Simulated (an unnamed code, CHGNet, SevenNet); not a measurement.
## Equilibrium volume per atom of Ga₂O₃ (C2/m, No. 12) at several levels of theory

No measured value is used here.

```
level (code)           value (Å³/atom)
---------------------  ---------------
CHGNet 0.3.0                     10.96
SevenNet-l3i5                    10.96
LDA (unnamed code)                     10.22
PBE (unnamed code)                     10.97
PBEsol (unnamed code)                  10.56
PBE-D3(BJ) (unnamed code)              10.76
PBE-D4 (unnamed code)                  10.67
r²SCAN (unnamed code)                  10.50
r²SCAN-D4 (unnamed code)               10.41
r²SCAN+rVV10 (unnamed code)            10.42
```

CHGNet 0.3.0, SevenNet-l3i5, LDA, PBE, PBEsol, PBE-D3(BJ), PBE-D4, r²SCAN, r²SCAN-D4, r²SCAN+rVV10: the relaxation could not lower the start's symmetry, so the cell can be a saddle point above a distorted one. The unnamed code's density-functional and Hartree–Fock values are scalar-relativistic unless marked +SOC, with PAW data made under PBE.

Machine-learned potentials (CHGNet 0.3.0, SevenNet-l3i5) are trained on DFT data: a solid inside that data is no test of them.

The unnamed code is an electronic-structure program.
